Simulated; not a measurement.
**How the width of the whole s-p valence band of zinc-blende AlSb moves with the method**

No measured width is given here.

```csv
level (code),value (eV),cell (Å³/atom)
LDA,10.78,28.87
PBE,10.73,28.87
RPBE,10.70,28.87
rVV10,10.45,30.49
r²SCAN-D4,11.10,29.16
dielectric-dependent PBE hybrid,[?],28.87
LC-ωPBE,[?],28.18
r²SCAN0,12.25,28.87
Hartree–Fock,[?],28.87
```

Task: What belongs in the gaps?

Result: 
- dielectric-dependent PBE hybrid, value (eV): 11.17
- LC-ωPBE, value (eV): 14.23
- Hartree–Fock, value (eV): 15.20

Widths are read from band energies on the run's k points.  Values are at the measured cell; rVV10 at the level's own relaxed cell; r²SCAN-D4 at the level's own relaxed cell; LC-ωPBE at the level's own equilibrium cell. Cutoffs and k meshes differ between the levels. The program's density-functional and Hartree–Fock values are scalar-relativistic unless marked +SOC, with PAW data made under PBE.
